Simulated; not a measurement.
Input file for the program: R-wB97M-V/def2-TZVPPD on CHN (SMILES C#N). Files ending in .json are basis or fitting sets from the Basis Set Exchange.

Input:
```yaml
crystal:
  periodic: [false, false, false]
  atoms:
    - {symbol: C, position_ang: [-0.75728567, -0.57204618, -0.31790175]}
    - {symbol: N, position_ang: [-0.20264249, -0.30010856, 0.64590358]}
    - {symbol: H, position_ang: [-1.27406422, -0.82612094, -1.21631018]}
basis:
  gaussian:
    orbitals: def2-TZVPPD.json
hamiltonian:
  xc: {name: wB97M-V}
scf: {lower_state_search: off}
```

What total energy does the run end on?

-93.4331 hartree.
